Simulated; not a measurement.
Results of rVV10 (PAW) for 1T (CdI2-type) PdTe2.

From the output:

```
Relaxation: its limit of steps is 80 (relax.max_steps)
Crystal: 3 atoms, lattice volume = 81.531 Å³
Basis set: ecut = 520 eV, 2209 PW (Γ), exchange–correlation on 64×64×80 points (8 copies of the dense FFT grid, shifted against one another)
Bands: 30, of which v1, the nominal top of the filled ones, is band 25 counted from 1 (24 counted from 0)
Symmetry: 12 space group operations
Space group: P-3m1 (ITA 164), of the structure as read, at distance tolerance 4.3e-5 Å
k-points: 394 of 3888
Functional: x = rpw86, c = pbe(β = 0.06672455060314922) + rvv10(b = 6.3, C = 0.0093)
SCF iter   1: F=—  HF=-21067.471578 eV  |F-HF|=—  |Δ(HF+E_count)|=         —  Δρ=6.62e-3  dr2=5.13e-2
SCF iter   2: F=—  HF=-21067.466151 eV  |F-HF|=—  |Δ(HF+E_count)|=   5.43e-3  Δρ=4.01e-3  dr2=1.37e-2
  ...
SCF 1 converged in 6 iterations: F = -21067.463264 eV  dr2 = 4.11e-8
Crystal: 3 atoms, lattice volume = 81.531 Å³
Basis set: ecut = 520 eV, 2211 PW (Γ), exchange–correlation on 64×64×80 points (8 copies of the dense FFT grid, shifted against one another)
Initial density: handed on by an earlier stage of this run
SCF 2 converged in 5 iterations: F = -21067.463798 eV  dr2 = 4.78e-8
Crystal: 3 atoms, lattice volume = 81.531 Å³
SCF 3 converged in 5 iterations: F = -21067.471655 eV  dr2 = 7.02e-8
Crystal: 3 atoms, lattice volume = 81.531 Å³
Basis set: ecut = 520 eV, 2223 PW (Γ), exchange–correlation on 64×64×80 points (8 copies of the dense FFT grid, shifted against one another)
SCF 4 converged in 4 iterations: F = -21067.471787 eV  dr2 = 1.56e-8
Crystal: 3 atoms, lattice volume = 81.531 Å³
SCF 5 converged in 5 iterations: F = -21067.471805 eV  dr2 = 1.01e-10
Crystal: 3 atoms, lattice volume = 81.531 Å³
Basis set: ecut = 520 eV, 2223 PW (Γ), exchange–correlation on 64×64×90 points (8 copies of the dense FFT grid, shifted against one another)
SCF iter   4: F=—  HF=-21067.471819 eV  |F-HF|=—  |Δ(HF+E_count)|=  4.00e-10  Δρ=1.21e-7  dr2=9.20e-12
SCF iter   5: F=-21067.471819 eV  HF=-21067.471819 eV  |F-HF|=3.64e-12  |Δ(HF+E_count)|=  3.64e-12  Δρ=4.18e-8  dr2=1.49e-12
SCF 6 converged in 5 iterations: F = -21067.471819 eV  dr2 = 1.49e-12
SCF converged after 5 iterations
Free energy (F): -21067.471819 eV
Internal energy: -21067.459389 eV  (E = F + TS)
E sigma→0 (E₀):  -21067.465604 eV
Fermi energy:    10.978488 eV
--- Stress (GPa, compression-positive) ---
       -1.836972       0.000000       0.000000
        0.000000      -1.836972       0.000000
        0.000000       0.000000      -1.831312
  P = ⅓ Tr σ = -1.8351 GPa (-18.351 kbar)
```

Task: Write an input file that could have produced this run (the log leaves some choices open).

Result: Several could match; the one computed here: 
Input:
```yaml
crystal:
  lattice:
    - [4.1907469505, 0.0, 0.0]
    - [-2.0953734753, 3.62929332, 0.0]
    - [0.0, 0.0, 5.3605257763]
  atoms:
    - { symbol: Te, position: [0.3333333333, 0.6666666667, 0.2643091155] }
    - { symbol: Te, position: [0.6666666667, 0.3333333333, 0.7356908845] }
    - { symbol: Pd, position: [0.0, 0.0, 0.0] }
basis:
  ecutwfc: 520
  ecutrho_ratio: 4
  xc_grid: 2
kpoints:
  mp_grid: { grid: [18, 18, 12] }
hamiltonian:
  xc: { exchange: rpw86, correlation: pbe }
  dispersion: rvv10
  pseudopotentials: { kind: paw }
scf:
  occupations: { method: fermi_dirac, width: 0.05 }
output:
  forces: true
  stress: true
  eigenvalues: true
relax:
  f_tol: 0.004
  escape_saddle: false
  max_steps: 80
  cell: { stress_tol: 0.02, fix: [volume] }
```

The cell is one volume of an energy–volume scan, off the minimum.

The PAW data were made under PBE.

Note: the cell is over a tenth larger than the published one: its volume was set for the scan and held fixed, and the negative pressure shows that it is stretched past this level's own minimum. The excess is thus not the level's error in the equilibrium volume.

Computing time: roughly 8 core-minutes.

The program is an electronic-structure code.
